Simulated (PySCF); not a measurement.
**UB2PLYP/STO-3G run of AlCl2 (SMILES [Cl][Al][Cl])**

Aim: the energy change on altering one bond length of AlCl2 at UB2PLYP/STO-3G, from 2 runs. The job is set up through a Python script.

Program for the calculation: PySCF 2.14.0.

7 further runs of the same task are left out: 7 set aside as unsound or not needed.

## (1) Starting point

AlCl2: 3 atoms, total charge 0, spin state doublet. As SMILES, `[Cl][Al][Cl]`. Geometry: relaxed at PBE0-D4/def2-TZVP.

Bond lengths: Cl1–Al2 2.102 Å, Al2–Cl3 2.102 Å. Angles: Cl1–Al2–Cl3 118.9°.

## (2) The energy at UB2PLYP/STO-3G

input.py reads:

```python
# [Cl][Al][Cl]
from pyscf import gto, dft, mp

mol = gto.M(
    atom='''
Cl     2.597995     1.640849     1.584913
Al    -0.816551     0.983980    -0.334859
Cl    -1.802043    -2.747284    -1.274998
''',
    unit='bohr',
    basis='sto-3g',
    verbose=3,
    spin=1,
    max_memory=1860,
)

ks = dft.UKS(mol)
ks.xc = '0.53*HF + 0.47*B88, 0.73*LYP'
ks.conv_tol = 1e-10
ks.grids.level = 5
ks.kernel()
if not ks.converged:
    ks = ks.newton().run(ks.mo_coeff, ks.mo_occ)

pt = mp.MP2(ks, frozen=15).run()
e_tot = ks.e_tot + 0.27 * pt.e_corr
print('PT2 part  %.8f' % (0.27 * pt.e_corr))
print('E(%s) = %.9f' % ('B2PLYP', e_tot))
```

Launch:

```console
$ OMP_NUM_THREADS=1 python input.py
```

Output:

```text
WARN: HOMO -0.155423987776088 >= LUMO -0.15542398777609

converged SCF energy = -1149.53065643833  <S^2> = 0.75256391  2S+1 = 2.0025623
E(UMP2) = -1149.56193335801  E_corr = -0.0312769196734109
E(SCS-UMP2) = -1149.56291236486  E_corr = -0.0322559265274097
PT2 part  -0.00844477
E(B2PLYP) = -1149.539101207
```

Wall time 4.2 s (1 thread of Arm Neoverse V2, shared host); peak memory 0.23 GiB.

## (3) The distorted shape, same level

calc.py reads:

```python
from pyscf import gto, dft, mp

mol = gto.M(
    atom='''
Cl     2.795084     2.387070     1.772933
Al    -0.619462     1.730201    -0.146839
Cl    -1.802043    -2.747284    -1.274998
''',
    max_memory=1860,
    basis='sto-3g',
    unit='bohr',
    spin=1,
    verbose=4,
)

mf = dft.UKS(mol, xc='0.53*HF + 0.47*B88, 0.73*LYP')
mf.conv_tol = 1e-10
mf.grids.level = 5
mf.kernel()
if not mf.converged:
    mf = mf.newton().run(mf.mo_coeff, mf.mo_occ)

pt = mp.MP2(mf, frozen=15).run()
etot = mf.e_tot + 0.27 * pt.e_corr
print('PT2 part  %.8f' % (0.27 * pt.e_corr))
print(f'total energy: {etot:.8f} hartree')
```

Launch:

```console
$ OMP_NUM_THREADS=1 python calc.py
```

Output:

```text
PySCF version 2.14.0

[INPUT] num. atoms = 3
[INPUT] num. electrons = 47
[INPUT] charge = 0
[INPUT] spin (= nelec alpha-beta = 2S) = 1
[INPUT] symmetry False subgroup None
[INPUT] Mole.unit = bohr
[INPUT] Symbol           X                Y                Z      unit          X                Y                Z       unit  Magmom
[INPUT]  1 Cl     1.479094755407   1.263183044871   0.938195740088 AA    2.795084000000   2.387070000000   1.772933000000 Bohr   0.0
[INPUT]  2 Al    -0.327805173431   0.915582939511  -0.077703852474 AA   -0.619462000000   1.730201000000  -0.146839000000 Bohr   0.0
[INPUT]  3 Cl    -0.953600088698  -1.453800084725  -0.674699885569 AA   -1.802043000000  -2.747284000000  -1.274998000000 Bohr   0.0

nuclear repulsion = 140.357678236313
number of shells = 15
number of NR pGTOs = 81
number of NR cGTOs = 27
basis = sto-3g
ecp = {}

[... 36 lines left out ...]
WARN: HOMO -0.200271572112196 >= LUMO -0.200271572112199
[... 46 lines left out ...]
converged SCF energy = -1149.49520483185  <S^2> = 0.75995411  2S+1 = 2.0099295
[... 1 line left out ...]
******** <class 'pyscf.mp.ump2.UMP2'> ********
nocc = (np.int64(9), np.int64(8)), nmo = (12, 12)
frozen orbitals 15
E(UMP2) = -1149.53017996707  E_corr = -0.0349751352176439
E(SCS-UMP2) = -1149.53221867974  E_corr = -0.0370138478899378
E_corr(same-spin) = -0.00571882427450184
E_corr(oppo-spin) = -0.0292563109431421
PT2 part  -0.00944329
total energy: -1149.50464812 hartree
```

It took 4.8 s on 1 thread of Arm Neoverse V2, shared host; peak memory 0.23 GiB.

## (4) Summary of results

Level: UB2PLYP/STO-3G, 15 core orbitals frozen.

```
                                                                 quantity           value
                                                first shape: total energy  -1149.53910 Eh
                                    first shape: dipole moment (SCF part)          3.79 D
    first shape: HOMO energy (SCF part's orbitals) (highest over α and β)        -5.07 eV
     first shape: LUMO energy (SCF part's orbitals) (lowest over α and β)         1.23 eV
                                                        first shape: ⟨S²⟩           0.753
                                            distorted shape: total energy  -1149.50465 Eh
                                distorted shape: dipole moment (SCF part)          4.68 D
distorted shape: HOMO energy (SCF part's orbitals) (highest over α and β)        -5.65 eV
 distorted shape: LUMO energy (SCF part's orbitals) (lowest over α and β)        -0.03 eV
                                                    distorted shape: ⟨S²⟩           0.760
      energy change with the Al2–Cl3 bond stretched from 2.102 to 2.522 Å        0.938 eV
```

With the Al2–Cl3 bond stretched from 2.102 to 2.522 Å the energy rises by 0.94 eV (90.5 kJ/mol). The first shape isn't relaxed at this level, so the change isn't measured from a minimum. The minimal basis adds a large error of its own.
